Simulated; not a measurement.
Results of PBE0 (PAW) for BaBiO₂Cl (Cmcm, No. 63; structure not from a measured cell).

Settings: plane-wave cutoff 460 eV, 4×4×4 k mesh, Fermi–Dirac smearing 0.01 eV, scalar-relativistic PAW data made under PBE.

Cell (relaxed with PBEsol):

Space group Cmcm (No. 63); a = 5.856 Å, b = 12.840 Å, c = 5.686 Å, α = 90.00°, β = 90.00°, γ = 90.00°

```tsv
atom	site	symmetry	x	y	z
Ba	4c	m2m	0.0000	0.6190	0.2500
Bi	4c	m2m	0.0000	0.0776	0.7500
Cl	4c	m2m	0.0000	0.2538	0.2500
O	8e	2..	0.2290	0.0000	0.0000
```
(The calculation used a cell of 10 atoms; values per cell refer to that cell.)

Task: What does this level give for the band gap, smallest direct gap on the k points sampled and Γ–Γ gap?

Result: 
- band gap: 5.12 eV
- smallest direct gap on the k points sampled: 5.16 eV
- Γ–Γ gap: 5.84 eV

Note: cell and atoms aren't relaxed at this level (pressure 0.7 GPa); this cell isn't known to be the ambient phase, and symmetry holds it in the calculation.

Spin–orbit coupling is not included; with these elements it can move the gap by several tenths of an eV or more.

Static lattice: no zero-point or thermal effects.

The program is a first-principles code.
